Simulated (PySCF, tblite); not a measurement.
# C2H5AlCl2: Lewis adducts

Aim: compute the Lewis adducts of C2H5AlCl2 (`C[CH2][Al]([Cl])[Cl]`).

Computed with tblite 0.8.0 and PySCF 2.14.0 and routines of our own; the level stands in each step. Atoms count from 0.

### 1 The starting structure

10 atoms, charge 0, multiplicity 1; geometry from: start built from the parent or by distance geometry.

### 2 Geometry optimisation with GFN2-xTB

The job: settings as JSON, then the geometry in Å.

```
{"job": {"kind": "relax", "xc": "GFN2-xTB", "basis": "xTB"}, "charge": 0, "multiplicity": 1}
C     -1.261400     0.107700    -0.398500
C     -0.196100    -0.613500     0.346800
Al     1.595100     0.298700     0.196400
Cl     1.793000     2.410600     0.858100
Cl     3.289100    -0.749200    -0.710900
H     -1.408800     1.142800    -0.005400
H     -1.027400     0.167100    -1.485600
H     -2.229100    -0.417200    -0.269900
H     -0.443400    -0.680500     1.445100
H     -0.093300    -1.657100    -0.021100
```

Launch:

```sh
OMP_NUM_THREADS=1 python redox_run.py task.json out
```

The driver reads the jobs from task.json and runs them one after another.

What it wrote:

```text
step      E/eV     max force
  0    -465.52578    2.017
  1    -465.73334    1.748
  2    -465.91578    1.186
  3    -465.96247    0.821
  4    -465.98034    0.551
  5    -465.98847    0.336
  6    -465.99427    0.348
  7    -465.99825    0.209
  8    -465.99964    0.092
  9    -466.00046    0.065
 10    -466.00092    0.069
 11    -466.00126    0.055
 12    -466.00160    0.063
 13    -466.00213    0.083
 14    -466.00280    0.096
 15    -466.00344    0.084
 16    -466.00388    0.051
 17    -466.00419    0.057
 18    -466.00450    0.054
 19    -466.00476    0.049
 20    -466.00495    0.045
 21    -466.00511    0.039
 22    -466.00535    0.058
 23    -466.00569    0.068
 24    -466.00609    0.055
 25    -466.00644    0.057
 26    -466.00673    0.060
 27    -466.00712    0.070
 28    -466.00794    0.111
 29    -466.00960    0.147
 30    -466.01188    0.150
 31    -466.01352    0.126
 32    -466.01554    0.122
 33    -466.01667    0.151
 34    -466.01765    0.103
 35    -466.01835    0.077
 36    -466.01884    0.054
 37    -466.01921    0.063
 38    -466.01986    0.061
 39    -466.02049    0.067
 40    -466.02094    0.059
 41    -466.02127    0.062
 42    -466.02178    0.088
 43    -466.02249    0.089
 44    -466.02323    0.090
 45    -466.02388    0.072
 46    -466.02444    0.065
 47    -466.02514    0.107
 48    -466.02641    0.144
 49    -466.02830    0.142
 50    -466.03021    0.130
 51    -466.03117    0.083
 52    -466.03108    0.185
 53    -466.03187    0.075
 54    -466.03216    0.049
 55    -466.03307    0.056
 56    -466.03360    0.074
 57    -466.03412    0.078
 58    -466.03457    0.088
 59    -466.03533    0.092
 60    -466.03638    0.083
 61    -466.03760    0.072
 62    -466.03867    0.079
 63    -466.03950    0.069
 64    -466.04012    0.066
 65    -466.04065    0.060
 66    -466.04107    0.081
 67    -466.04154    0.072
 68    -466.04201    0.079
 69    -466.04326    0.066
 70    -466.04417    0.059
 71    -466.04513    0.058
 72    -466.04530    0.081
 73    -466.04504    0.078
 74    -466.04564    0.036
 75    -466.04573    0.033
 76    -466.04609    0.025
 77    -466.04615    0.024
 78    -466.04625    0.025
 79    -466.04632    0.024
 80    -466.04641    0.027
 81    -466.04648    0.024
 82    -466.04660    0.027
 83    -466.04675    0.036
 84    -466.04695    0.042
 85    -466.04720    0.043
 86    -466.04747    0.047
 87    -466.04772    0.042
 88    -466.04795    0.032
 89    -466.04813    0.026
 90    -466.04820    0.014
 91    -466.04822    0.007
```

Hardware: 1 thread of Arm Neoverse V1, shared host.

Along the way: (not every step is listed)

```csv
step,energy from step 0 (eV),largest force (eV/Å)
0,0.0000,2.0172
1,-0.2076,1.7482
2,-0.3900,1.1855
3,-0.4367,0.8211
4,-0.4546,0.5510
5,-0.4627,0.3355
6,-0.4685,0.3482
7,-0.4725,0.2094
8,-0.4739,0.0921
15,-0.4777,0.0841
22,-0.4796,0.0582
29,-0.4838,0.1467
36,-0.4931,0.0536
43,-0.4967,0.0885
50,-0.5044,0.1297
57,-0.5083,0.0781
64,-0.5143,0.0664
71,-0.5193,0.0585
78,-0.5205,0.0253
85,-0.5214,0.0425
86,-0.5217,0.0473
87,-0.5219,0.0422
88,-0.5222,0.0317
89,-0.5224,0.0260
90,-0.5224,0.0138
91,-0.5224,0.0073
```

Distances of close pairs at the start and the end, largest changes first:

```csv
bond,before (Å),after (Å),change (Å)
Al2–Cl3,2.222,2.035,-0.187
Al2–Cl4,2.189,2.036,-0.153
C0–C1,1.487,1.534,+0.047
C1–H8,1.128,1.097,-0.030
C0–H5,1.117,1.088,-0.029
C0–H6,1.114,1.088,-0.025
C0–H7,1.108,1.090,-0.018
C1–H9,1.111,1.097,-0.014
```

The end geometry stands in the next job.

### 3 Harmonic vibrations with GFN2-xTB

The job: settings as JSON, then the geometry in Å.

```
{"job": {"kind": "ir", "xc": "GFN2-xTB", "basis": "xTB"}, "charge": 0, "multiplicity": 1}
C     -1.326463     0.197209    -0.198253
C     -0.121054    -0.686988     0.143937
Al     1.627177     0.298573     0.104096
Cl     1.708241     2.290413    -0.306342
Cl     3.371422    -0.682278     0.479242
H     -1.407665     1.026426     0.501999
H     -1.226836     0.616649    -1.197646
H     -2.253253    -0.375335    -0.159461
H     -0.268862    -1.136476     1.134045
H     -0.084941    -1.538885    -0.546671
```

What it wrote:

```text
mode    cm-1     km/mol
  1      33.0      0.24
  2      76.2      1.13
  3     121.5      8.94
  4     148.7      0.61
  5     222.5      2.79
  6     231.2     19.46
  7     415.4      9.56
  8     578.5     27.60
  9     604.9    126.19
 10     627.5    112.45
 11     912.0      0.01
 12     977.8     19.36
 13    1045.3     11.10
 14    1208.5      0.66
 15    1215.0     11.06
 16    1410.5      1.01
 17    1456.9      0.73
 18    1496.0      6.00
 19    1498.9      3.00
 20    2884.7     12.37
 21    2910.0     24.97
 22    2999.3     60.43
 23    3018.7     23.95
 24    3026.0     19.51
ZPE 174.170  H(298)-E 197.158  G(298)-E 86.766 kJ/mol  S 370.26 J/(mol K)
```

Hardware: 1 thread of Arm Neoverse V1, shared host.

The strongest bands and the atoms that carry them (share of the mass-weighted mode):

```csv
cm⁻¹,km/mol,atoms
231,19.5,"C0 31 %, C1 21 %, Cl4 19 %"
578,27.6,"H9 34 %, H8 34 %, C1 19 %"
605,126.2,"Al2 65 %, Cl4 22 %"
628,112.5,"Al2 53 %, C1 25 %, Cl3 10 %"
2910,25.0,"H9 50 %, H8 45 %"
2999,60.4,H7 90 %
3019,23.9,"H6 47 %, H5 44 %"
3026,19.5,"H5 48 %, H6 45 %"
```

### 4 Optimising the geometry at PBE0-D3(BJ)/ma-def2-SVP

The job, as its differences from that of step 3:

```diff
@@ -1,2 +1,2 @@
-{"job": {"kind": "ir", "xc": "GFN2-xTB", "basis": "xTB"}, "charge": 0, "multiplicity": 1}
+{"job": {"xc": "PBE0", "basis": "ma-def2-SVP", "d3": "d3bj", "grid": 1, "kind": "geom"}, "charge": 0, "multiplicity": 1}
 C     -1.326463     0.197209    -0.198253
```

What it wrote:

```text
step   0  E = -1241.28043477  max force = 0.037560
step   1  E = -1241.28497013  max force = 0.007353
step   2  E = -1241.28586806  max force = 0.002793
step   3  E = -1241.28598953  max force = 0.000976
step   4  E = -1241.28600870  max force = 0.001876
step   5  E = -1241.28605938  max force = 0.001600
step   6  E = -1241.28610955  max force = 0.000427
step   7  E = -1241.28613291  max force = 0.000526
step   8  E = -1241.28616063  max force = 0.000553
step   9  E = -1241.28616927  max force = 0.000350
optimisation converged
```

Wall time 50 s (1 thread of Arm Neoverse V1, shared host).

Step by step:

```csv
step,energy from step 0 (eV),largest force component (eV/Å)
0,0.0000,1.9314
1,-0.1234,0.3781
2,-0.1478,0.1436
3,-0.1512,0.0502
4,-0.1517,0.0965
5,-0.1531,0.0823
6,-0.1544,0.0220
7,-0.1551,0.0270
8,-0.1558,0.0284
9,-0.1560,0.0180
```

Distances of close pairs at the start and the end, largest changes first:

```csv
bond,before (Å),after (Å),change (Å)
Al2–Cl3,2.035,2.110,+0.074
Al2–Cl4,2.036,2.108,+0.072
C1–Al2,2.007,1.939,-0.068
C0–H6,1.088,1.101,+0.013
C0–H5,1.088,1.101,+0.012
C0–H7,1.090,1.102,+0.012
C1–H9,1.097,1.106,+0.009
C1–H8,1.097,1.106,+0.008
```

Where it ended (Å):

```xyz
10
charge 0, multiplicity 1
C    -1.3502    0.2233   -0.0173
C    -0.1066   -0.6310    0.2220
Al    1.5981    0.2129   -0.1542
Cl    1.7161    2.1862   -0.8909
Cl    3.4138   -0.8129    0.1523
H    -1.3566    1.1258    0.6129
H    -1.4176    0.5670   -1.0611
H    -2.2736   -0.3360    0.2023
H    -0.0615   -0.9908    1.2663
H    -0.1368   -1.5552   -0.3849
```

```csv
at the end point,value
"rotational constants (GHz, main isotopes)","2.542, 1.633, 1.007"
dipole moment (D),2.45
```

### 5 Optimising the geometry with GFN2-xTB

This step treats C₂H₆S, `CSC`.

The job: settings as JSON, then the geometry in Å.

```
{"job": {"kind": "relax", "xc": "GFN2-xTB", "basis": "xTB"}, "charge": 0, "multiplicity": 1}
S      0.040900    -0.085700    -1.068600
C      1.443800    -0.026900     0.022900
C     -1.422900     0.045900    -0.003600
H      2.344400     0.362800    -0.485200
H      1.670900    -1.079200     0.383400
H      1.165900     0.519100     0.946800
H     -1.352200     0.846000     0.745000
H     -2.266900     0.351600    -0.670300
H     -1.596800    -0.921400     0.506500
```

What it wrote:

```text
step      E/eV     max force
  0    -287.44157    2.189
  1    -287.54803    0.728
  2    -287.57840    0.397
  3    -287.59290    0.438
  4    -287.61145    0.300
  5    -287.61540    0.142
  6    -287.61717    0.151
  7    -287.61927    0.158
  8    -287.62225    0.170
  9    -287.62492    0.162
 10    -287.62688    0.112
 11    -287.62844    0.131
 12    -287.63034    0.179
 13    -287.63294    0.165
 14    -287.63578    0.159
 15    -287.63821    0.164
 16    -287.64044    0.172
 17    -287.64268    0.178
 18    -287.64450    0.155
 19    -287.64567    0.106
 20    -287.64632    0.061
 21    -287.64682    0.066
 22    -287.64750    0.095
 23    -287.64841    0.104
 24    -287.64940    0.104
 25    -287.65035    0.113
 26    -287.65148    0.117
 27    -287.65336    0.187
 28    -287.65643    0.264
 29    -287.66003    0.258
 30    -287.66271    0.141
 31    -287.66390    0.095
 32    -287.66426    0.074
 33    -287.66464    0.057
 34    -287.66490    0.031
 35    -287.66506    0.023
 36    -287.66511    0.023
 37    -287.66516    0.023
 38    -287.66521    0.018
 39    -287.66524    0.014
 40    -287.66526    0.011
 41    -287.66527    0.009
```

Along the way: (not every step is listed)

```csv
step,energy from step 0 (eV),largest force (eV/Å)
0,0.0000,2.1886
1,-0.1065,0.7282
2,-0.1368,0.3974
3,-0.1513,0.4385
4,-0.1699,0.3001
5,-0.1738,0.1418
6,-0.1756,0.1511
7,-0.1777,0.1585
8,-0.1807,0.1704
10,-0.1853,0.1120
12,-0.1888,0.1791
14,-0.1942,0.1587
16,-0.1989,0.1719
18,-0.2029,0.1548
20,-0.2047,0.0615
22,-0.2059,0.0950
24,-0.2078,0.1038
26,-0.2099,0.1174
28,-0.2149,0.2636
30,-0.2211,0.1406
32,-0.2227,0.0745
34,-0.2233,0.0312
36,-0.2235,0.0226
37,-0.2236,0.0230
38,-0.2236,0.0185
39,-0.2237,0.0143
40,-0.2237,0.0115
41,-0.2237,0.0093
```

Close pairs (by a distance rule), those that changed most:

```csv
bond,before (Å),after (Å),change (Å)
C1–H4,1.135,1.087,-0.048
S0–C1,1.778,1.815,+0.036
C2–H7,1.118,1.085,-0.033
C1–H5,1.109,1.087,-0.022
C2–H8,1.107,1.086,-0.021
C1–H3,1.105,1.085,-0.020
C2–H6,1.098,1.087,-0.011
S0–C2,1.815,1.815,-0.000
```

The next job starts from the end point, and lists it.

### 6 Harmonic vibrations with GFN2-xTB

The job: settings as JSON, then the geometry in Å.

```
{"job": {"kind": "ir", "xc": "GFN2-xTB", "basis": "xTB"}, "charge": 0, "multiplicity": 1}
S      0.044149     0.255205    -1.127132
C      1.378181    -0.038492     0.067888
C     -1.371567     0.047337    -0.010916
H      2.314514     0.120478    -0.456311
H      1.323904    -1.061845     0.430349
H      1.288711     0.664549     0.891617
H     -1.364110     0.835726     0.737194
H     -2.268116     0.118629    -0.617334
H     -1.318542    -0.929600     0.461525
```

What it wrote:

```text
mode    cm-1     km/mol
  1     147.3      0.02
  2     168.3      1.46
  3     261.1      0.37
  4     717.8      0.83
  5     743.9     17.63
  6     892.2      0.77
  7     929.2      0.01
  8     965.1      0.99
  9    1007.4     27.52
 10    1316.5      4.30
 11    1322.8      1.48
 12    1447.5     11.26
 13    1449.8      0.04
 14    1455.3      0.09
 15    1456.8     11.06
 16    3016.3     11.49
 17    3018.1      9.87
 18    3021.0     15.01
 19    3023.5      6.45
 20    3063.4      3.71
 21    3066.0      6.91
ZPE 194.329  H(298)-E 209.915  G(298)-E 124.608 kJ/mol  S 286.12 J/(mol K)
```

Which atoms move in the most intense modes:

```csv
cm⁻¹,km/mol,atoms
744,17.6,"S0 35 %, C2 29 %, C1 28 %"
1007,27.5,"H3 22 %, H7 22 %"
1448,11.3,"H8 26 %, H5 23 %, H6 18 %, H4 17 %"
1457,11.1,"H3 26 %, H7 25 %, H4 15 %, H6 14 %"
3016,11.5,"H4 78 %, H6 13 %"
3018,9.9,"H6 77 %, H4 12 %"
3021,15.0,"H5 78 %, H8 12 %"
3066,6.9,"H7 57 %, H3 34 %"
```

### 7 Relaxing the molecule at PBE0-D3(BJ)/ma-def2-SVP

This step treats C₂H₆S, `CSC`.

The job, as its differences from that of step 6:

```diff
@@ -1,2 +1,2 @@
-{"job": {"kind": "ir", "xc": "GFN2-xTB", "basis": "xTB"}, "charge": 0, "multiplicity": 1}
+{"job": {"xc": "PBE0", "basis": "ma-def2-SVP", "d3": "d3bj", "grid": 1, "kind": "geom"}, "charge": 0, "multiplicity": 1}
 S      0.044149     0.255205    -1.127132
```

What it wrote:

```text
step   0  E = -477.59562411  max force = 0.014117
step   1  E = -477.59681921  max force = 0.001255
step   2  E = -477.59685775  max force = 0.000290
step   3  E = -477.59687070  max force = 0.000218
optimisation converged
```

Run time: 6.7 s. Hardware: 1 thread of Arm Neoverse V1, shared host.

Along the way:

```csv
step,energy from step 0 (eV),largest force component (eV/Å)
0,0.0000,0.7259
1,-0.0325,0.0645
2,-0.0336,0.0149
3,-0.0339,0.0112
```

Close pairs (by a distance rule), those that changed most:

```csv
bond,before (Å),after (Å),change (Å)
C2–H8,1.086,1.101,+0.014
C2–H7,1.085,1.099,+0.014
C1–H5,1.087,1.101,+0.014
C1–H3,1.085,1.099,+0.014
C2–H6,1.087,1.101,+0.014
C1–H4,1.087,1.101,+0.014
S0–C1,1.815,1.804,-0.011
S0–C2,1.815,1.804,-0.011
```

Final coordinates:

```xyz
9
charge 0, multiplicity 1
S     0.05128    0.23335   -1.11556
C     1.38196    0.02620    0.08456
C    -1.37474   -0.01653   -0.03973
H     2.32785    0.16617   -0.45654
H     1.37543   -0.98332    0.52283
H     1.32272    0.77790    0.88620
H    -1.41456    0.74091    0.75779
H    -2.27247    0.08657   -0.66462
H    -1.37214   -1.02274    0.40609
```

```csv
at the end point,value
point group (found at 0.08 Å tolerance),C2v
"rotational constants (GHz, main isotopes)","17.988, 7.515, 5.690"
dipole moment (D),1.76
```

### 8 Single point (C2H5AlCl2): wB97X-D3(BJ)/ma-def2-SVP

Geometry: PBE0-D3(BJ)/ma-def2-SVP.

The job: settings as JSON, then the geometry in Å.

```
{"job": {"kind": "sp", "xc": "wB97X", "basis": "ma-def2-SVP", "d3": "d3bj", "grid": 2}, "charge": 0, "multiplicity": 1}
C     -1.350246     0.223280    -0.017311
C     -0.106618    -0.631003     0.221993
Al     1.598055     0.212937    -0.154197
Cl     1.716055     2.186248    -0.890902
Cl     3.413772    -0.812898     0.152264
H     -1.356613     1.125836     0.612908
H     -1.417557     0.566997    -1.061050
H     -2.273604    -0.335981     0.202297
H     -0.061541    -0.990840     1.266345
H     -0.136786    -1.555205    -0.384916
```

What it wrote:

```text
coarse grid: 10144 points
cycle   1  E = -1241.6990054425  dE =  2.380e-01  |g| = 3.584e-01  |ddm| = 3.091e+00
cycle   2  E = -1241.7318401197  dE = -3.283e-02  |g| = 2.197e-01  |ddm| = 1.045e+00
cycle   3  E = -1241.7452412221  dE = -1.340e-02  |g| = 2.150e-02  |ddm| = 4.011e-01
cycle   4  E = -1241.7455449875  dE = -3.038e-04  |g| = 5.374e-03  |ddm| = 7.185e-02
cycle   5  E = -1241.7455597028  dE = -1.472e-05  |g| = 2.268e-03  |ddm| = 1.615e-02
cycle   6  E = -1241.7455619207  dE = -2.218e-06  |g| = 5.531e-04  |ddm| = 6.156e-03
final grid: 84664 points
cycle   7  E = -1241.8817442739  dE = -1.256e-05  |g| = 2.658e-03  |ddm| = 1.878e-02
cycle   8  E = -1241.8817453997  dE = -1.126e-06  |g| = 1.611e-03  |ddm| = 5.153e-03
cycle   9  E = -1241.8817460148  dE = -6.150e-07  |g| = 1.490e-04  |ddm| = 2.015e-03
cycle  10  E = -1241.8817460216  dE = -6.865e-09  |g| = 6.346e-05  |ddm| = 3.321e-04
converged SCF energy = -1241.8817460216
```

Run time: 7.4 s. Hardware: 1 thread of Arm Neoverse V1, shared host; peak memory 0.67 GiB.

The fields below are evaluated on a grid from the run's orbitals.

Frontier orbitals at wB97X/ma-def2-SVP, with the share of their density that lies nearest to each atom:

```csv
orbital,energy (eV),lies on
HOMO,-10.90,"C1 34 %; Al2 14 %; Cl3, Cl4 about 10 % each"
LUMO,0.44,"Al2 21 %; Cl3, Cl4 about 17 % each; H8, H9 about 13 % each"
```

ELF in a plane through or near 6 of the atoms.

Values, 10 rows by 14 columns:
```
0.00 0.00 0.00 0.00 0.00 0.00 0.00 0.00 0.00 0.00 0.00 0.00 0.00 0.00
0.00 0.00 0.00 0.00 0.00 0.00 0.00 0.00 0.00 0.00 0.00 0.00 0.00 0.00
0.00 0.00 0.03 0.17 0.04 0.00 0.00 0.02 0.01 0.00 0.00 0.00 0.00 0.00
0.00 0.07 0.59 0.87 0.61 0.01 0.11 0.40 0.10 0.01 0.02 0.00 0.00 0.00
0.00 0.37 0.88 0.58 0.82 0.11 0.82 0.56 0.63 0.97 1.00 0.08 0.00 0.00
0.00 0.16 0.68 0.73 0.10 0.32 0.51 0.59 0.13 0.66 0.83 0.03 0.00 0.00
0.00 0.00 0.01 0.02 0.71 0.79 0.36 0.02 0.47 0.28 0.02 0.00 0.00 0.00
0.00 0.00 0.00 0.53 0.72 0.74 0.83 0.07 0.02 0.01 0.00 0.00 0.00 0.00
0.00 0.00 0.00 0.27 0.75 0.82 0.62 0.06 0.00 0.00 0.00 0.00 0.00 0.00
0.00 0.00 0.00 0.00 0.04 0.08 0.02 0.00 0.00 0.00 0.00 0.00 0.00 0.00
```
The map spans 12.0 Å across and 9.9 Å up, centred on the molecule. Atoms in the plane (x, y in Å): C0 (1.4, -0.2), C1 (0.1, 0.7), Al2 (-1.6, -0.2), Cl3 (-1.7, -2.3), Cl4 (-3.4, 0.9), H7 (2.3, 0.4).

On the surface of density 0.002 e/bohr³ the electrostatic potential runs from -0.65 V near Cl3 to 3.55 V near Al2.

[end of part 1 of 4]
